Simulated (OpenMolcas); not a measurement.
# C2Si: a chain of runs

Wanted: the energy (HF/STO-3G), then the energy (CASSCF(2,2)/STO-3G), then the energy (CASPT2(2,2)/STO-3G), then the energy (SC-NEVPT2(2,2)/STO-3G), then a single-point energy (MRCI(2,2)/STO-3G) of C2Si. 

Program for the calculation: OpenMolcas 26.06.

1 further run of the same task is left out (set aside as unsound or not needed).

### Step 1. Starting point

C2Si has 3 atoms, charge 0, and is taken as a singlet. The coordinates come from a GFN2-xTB relaxation.

Bond lengths: C1–C2 1.259 Å, C2–Si3 1.781 Å. Angles: C1–C2–Si3 180.0°.

### Step 2. The energy at HF/STO-3G (run 1)

File input.xyz:

```xyz
3

C     -1.111830     0.737510    -0.522770
C     -0.135170     0.089220    -0.063600
Si     1.247000    -0.826740     0.586370
```

File step1.input:

```
&GATEWAY
BasLib=$CurrDir
Coord=input.xyz
Basis=STO-3G
Group=NoSym
&SEWARD
&SCF
PrOrbitals=1 1
```

The basis set STO-3G is read from a file made from the Basis Set Exchange's data (not shown).

Command:

```sh
export MOLCAS_MEM=1860
pymolcas step1.input > step1.log
```

What it wrote:

```text
--- Start Module: gateway ---
[...]
--- Stop Module: gateway /rc=_RC_ALL_IS_WELL_ ---
--- Start Module: seward ---
[...]
      Basis functions           19
--- Stop Module: seward /rc=_RC_ALL_IS_WELL_ ---
--- Start Module: scf ---
[...]
       Convergence after  11 Iterations
[...]
::    Total SCF energy                               -360.1724029666
[...]
      Total spin, S                                     0.0000000000
[...]
      Total electronic charge=   26.000000
      Total            charge=   -0.000000
[...]
      Dipole Moment (debye):
      Origin of the operator (angstrom)=    0.3833   -0.2541    0.1802
                   X=  4.2531E+00               Y= -2.8199E+00               Z=  1.9999E+00           Total=  5.4809E+00
      Quadrupole Moment (debye*angstrom):
[...]
--- Stop Module: scf /rc=_RC_ALL_IS_WELL_ ---
[...]
```

It took 1.6 s on 1 thread of Arm Neoverse V1, shared host; peak memory 0.37 GiB.

### Step 3. A single-point energy at CASSCF(2,2)/STO-3G (run 2)

input.xyz is that of step 2.

File step2.inp:

```
* C2Si CASSCF

&GATEWAY
  BasLib=$CurrDir
  Coord=input.xyz
  Basis=STO-3G
  Group=NoSym

&SEWARD

&RASSCF
  FileOrb=$CurrDir/step1.ScfOrb
  Spin=1
  Nactel=2 0 0
  Inactive=12
  Ras2=2
  OrbListing=Nothing
  OrbAppear=Compact
```

The basis set STO-3G is read from a file made from the Basis Set Exchange's data (not shown).

Command:

```sh
export MOLCAS_MEM=1860
pymolcas step2.inp > step2.log
```

What it wrote:

```text
--- Start Module: gateway ---
[...]
--- Stop Module: gateway /rc=_RC_ALL_IS_WELL_ ---
--- Start Module: seward ---
[...]
      Basis functions           19
--- Stop Module: seward /rc=_RC_ALL_IS_WELL_ ---
--- Start Module: rasscf ---
[...]
      Number of active orbitals                  2
[...]
      Spin quantum number                      0.0
[...]
      Active orbitals                            2
[...]
      Number of CSFs                             3
[...]
      Number of root(s) required                 1
[...]
      Convergence after 31 iterations
[...]
      printout of CI-coefficients larger than  0.05 for root  1
      energy=    -360.194810
      conf/sym  11     Coeff  Weight
             1  20   0.98384 0.96794
             3  02  -0.17906 0.03206
      Natural orbitals and occupation numbers for root  1
      sym 1:   1.935873   0.064127
      ************************************************************************************************************************
      *                                                    Final results                                                     *
[...]
::    RASSCF root number  1 Total energy:   -360.19480957
[...]
      Total electronic charge=   26.000000
      Total            charge=   -0.000000
[...]
      Dipole Moment (debye):
      Origin of the operator (angstrom)=    0.3833   -0.2541    0.1802
                   X=  4.5796E+00               Y= -3.0366E+00               Z=  2.1533E+00           Total=  5.9017E+00
      Quadrupole Moment (debye*angstrom):
[...]
--- Stop Module: rasscf /rc=_RC_ALL_IS_WELL_ ---
[...]
```

It took 2.1 s on 1 thread of Arm Neoverse V1, shared host; peak memory 0.37 GiB.

### Step 4. The energy at CASPT2(2,2)/STO-3G (run 3)

input.xyz is that of step 3.

File step3.inp:

```
&GATEWAY
  BasLib=$CurrDir
  Coord=input.xyz
  Basis=STO-3G
  Group=NoSym

&SEWARD

&RASSCF
  FileOrb=$CurrDir/step2.RasOrb
  Spin=1
  Nactel=2 0 0
  Inactive=12
  Ras2=2
  OrbListing=Nothing
  OrbAppear=Compact

&CASPT2
  Imaginary=0.1
  Frozen=7
```

The basis set STO-3G is read from a file made from the Basis Set Exchange's data (not shown).

Command:

```sh
export MOLCAS_MEM=1860
pymolcas step3.inp > step3.log
```

What it wrote:

```text
--- Start Module: gateway ---
[...]
--- Stop Module: gateway /rc=_RC_ALL_IS_WELL_ ---
[...]
      Basis functions           19
[...]
--- Start Module: rasscf ---
[...]
      Number of active orbitals                  2
[...]
      Spin quantum number                      0.0
[...]
      Active orbitals                            2
[...]
      Number of CSFs                             3
[...]
      Number of root(s) required                 1
[...]
      Convergence after  4 iterations
[...]
      printout of CI-coefficients larger than  0.05 for root  1
      energy=    -360.194810
      conf/sym  11     Coeff  Weight
             1  20   0.98384 0.96793
             3  02  -0.17907 0.03207
      Natural orbitals and occupation numbers for root  1
      sym 1:   1.935869   0.064131
      ************************************************************************************************************************
      *                                                    Final results                                                     *
[...]
::    RASSCF root number  1 Total energy:   -360.19480957
[...]
      Total electronic charge=   26.000000
      Total            charge=   -0.000000
[...]
      Dipole Moment (debye):
      Origin of the operator (angstrom)=    0.3833   -0.2541    0.1802
                   X=  4.5794E+00               Y= -3.0364E+00               Z=  2.1533E+00           Total=  5.9015E+00
      Quadrupole Moment (debye*angstrom):
[...]
--- Stop Module: rasscf /rc=_RC_ALL_IS_WELL_ ---
--- Start Module: caspt2 ---
[...]
      E2 (Variational):          -0.1441007082
      Total energy:            -360.3389102785
[...]
      Reference weight:           0.91145
[...]
::    CASPT2 Root  1     Total energy:   -360.33891028
[...]
--- Stop Module: caspt2 /rc=_RC_ALL_IS_WELL_ ---
[...]
```

Wall time 1.7 s (1 thread of Arm Neoverse V1, shared host); peak memory 0.37 GiB.

### Step 5. A single-point energy at SC-NEVPT2(2,2)/STO-3G (run 4)

input.xyz is that of step 4.

File step4.input:

```
* C2Si NEVPT2

&GATEWAY
  BasLib = $CurrDir
  Coord = input.xyz
  Basis = STO-3G
  Group = NoSym

&SEWARD

&RASSCF
  FileOrb = $CurrDir/step2.RasOrb
  Spin = 1
  Nactel = 2 0 0
  Inactive = 12
  Ras2 = 2
  OrbListing = Nothing
  OrbAppear = Compact

&CASPT2
  SC-NEVPT2
  Frozen = 7
```

The basis set STO-3G is read from a file made from the Basis Set Exchange's data (not shown).

Command:

```sh
export MOLCAS_MEM=1860
pymolcas step4.input > step4.log
```

What it wrote:

```text
--- Start Module: gateway ---
[...]
--- Stop Module: gateway /rc=_RC_ALL_IS_WELL_ ---
[...]
      Basis functions           19
[...]
--- Start Module: rasscf ---
[...]
      Number of active orbitals                  2
[...]
      Spin quantum number                      0.0
[...]
      Active orbitals                            2
[...]
      Number of CSFs                             3
[...]
      Number of root(s) required                 1
[...]
      Convergence after  4 iterations
[...]
      printout of CI-coefficients larger than  0.05 for root  1
      energy=    -360.194810
      conf/sym  11     Coeff  Weight
             1  20   0.98384 0.96793
             3  02  -0.17907 0.03207
      Natural orbitals and occupation numbers for root  1
      sym 1:   1.935869   0.064131
      ************************************************************************************************************************
      *                                                    Final results                                                     *
[...]
::    RASSCF root number  1 Total energy:   -360.19480957
[...]
      Total electronic charge=   26.000000
      Total            charge=   -0.000000
[...]
      Dipole Moment (debye):
      Origin of the operator (angstrom)=    0.3833   -0.2541    0.1802
                   X=  4.5794E+00               Y= -3.0364E+00               Z=  2.1533E+00           Total=  5.9015E+00
      Quadrupole Moment (debye*angstrom):
[...]
--- Stop Module: rasscf /rc=_RC_ALL_IS_WELL_ ---
--- Start Module: caspt2 ---
[...]
      E2 (Variational):          -0.1469191374
[...]
      E2 (Variational):          -0.1466852578
      Total energy:            -360.3414948280
[...]
      Reference weight:           0.90995
[...]
::    SC-NEVPT2 Root  1     Total energy:   -360.34149483
[...]
--- Stop Module: caspt2 /rc=_RC_ALL_IS_WELL_ ---
[...]
```

It took 1.6 s on 1 thread of Arm Neoverse V1, shared host; peak memory 0.37 GiB.

### Step 6. The energy at MRCI(2,2)/STO-3G (run 5)

input.xyz is that of step 5.

File step5.inp:

```
* C2Si MRCI
&GATEWAY
BasLib = $CurrDir
Coord = input.xyz
Basis = STO-3G
Group = NoSym
&SEWARD
&RASSCF
FileOrb = $CurrDir/step2.RasOrb
Spin = 1
Nactel = 2 0 0
Inactive = 12
Ras2 = 2
OrbListing = Nothing
OrbAppear = Compact
&MOTRA
LumOrb
Frozen = 7
&GUGA
Electrons = 12
Spin = 1
Inactive = 5
Active = 2
CIAll = 1
&MRCI
SDCI
```

The basis set STO-3G is read from a file made from the Basis Set Exchange's data (not shown).

Command:

```sh
export MOLCAS_MEM=1860
pymolcas step5.inp > step5.log
```

What it wrote:

```text
--- Start Module: gateway ---
[...]
--- Stop Module: gateway /rc=_RC_ALL_IS_WELL_ ---
[...]
      Basis functions           19
[...]
      Number of active orbitals                  2
[...]
      Spin quantum number                      0.0
[...]
      Active orbitals                            2
[...]
      Number of CSFs                             3
[...]
      Number of root(s) required                 1
[...]
      Convergence after  4 iterations
[...]
      printout of CI-coefficients larger than  0.05 for root  1
      energy=    -360.194810
      conf/sym  11     Coeff  Weight
             1  20   0.98384 0.96793
             3  02  -0.17907 0.03207
      Natural orbitals and occupation numbers for root  1
      sym 1:   1.935869   0.064131
      ************************************************************************************************************************
      *                                                    Final results                                                     *
[...]
::    RASSCF root number  1 Total energy:   -360.19480957
[...]
      Dipole Moment (debye):
      Origin of the operator (angstrom)=    0.3833   -0.2541    0.1802
                   X=  4.5794E+00               Y= -3.0364E+00               Z=  2.1533E+00           Total=  5.9015E+00
      Quadrupole Moment (debye*angstrom):
[...]
--- Start Module: guga ---
[...]
--- Stop Module: guga /rc=_RC_ALL_IS_WELL_ ---
[...]
       (But an ACPF correction will be computed)
       USE THE DEFAULT ACPF G-VALUE GFAC=  0.16666666666666666
[...]
                      CI ENERGY:  -360.35080413
[...]
                ACPF CORRECTION:    -0.01734994
[...]
      Total electronic charge=   26.000000
      Total            charge=    0.000000
[...]
     ACPF CORRECTION:     -0.01734994
[...]
  CI State   1     Total energy:   -360.35080413     QDav:     -0.02129359     QACPF:     -0.01734994
[...]
```

Run time: 1.8 s. Hardware: 1 thread of Arm Neoverse V1, shared host; peak memory 0.37 GiB.

### Step 7. Summary of results

```
                                                    quantity          value
                              run 1, HF/STO-3G: total energy  -360.17240 Eh
                             run 1, HF/STO-3G: dipole moment         5.48 D
                               run 1, HF/STO-3G: HOMO energy       -6.69 eV
                               run 1, HF/STO-3G: LUMO energy        4.37 eV
                             run 1, HF/STO-3G: HOMO–LUMO gap       11.06 eV
                     run 2, CASSCF(2,2)/STO-3G: total energy  -360.19481 Eh
   run 2, CASSCF(2,2)/STO-3G: dipole moment (CASSCF density)         5.90 D
                     run 3, CASPT2(2,2)/STO-3G: total energy  -360.33891 Eh
   run 3, CASPT2(2,2)/STO-3G: dipole moment (CASSCF density)         5.90 D
                  run 4, SC-NEVPT2(2,2)/STO-3G: total energy  -360.34149 Eh
run 4, SC-NEVPT2(2,2)/STO-3G: dipole moment (CASSCF density)         5.90 D
                       run 5, MRCI(2,2)/STO-3G: total energy  -360.35080 Eh
     run 5, MRCI(2,2)/STO-3G: dipole moment (CASSCF density)         5.90 D
```

**Reading.** Mulliken charges (run 2, CASSCF(2,2)/STO-3G) run from -0.52 on C2 to +0.65 on Si3. Mulliken charges (run 4, SC-NEVPT2(2,2)/STO-3G) of the CASSCF density run from -0.52 on C2 to +0.65 on Si3.
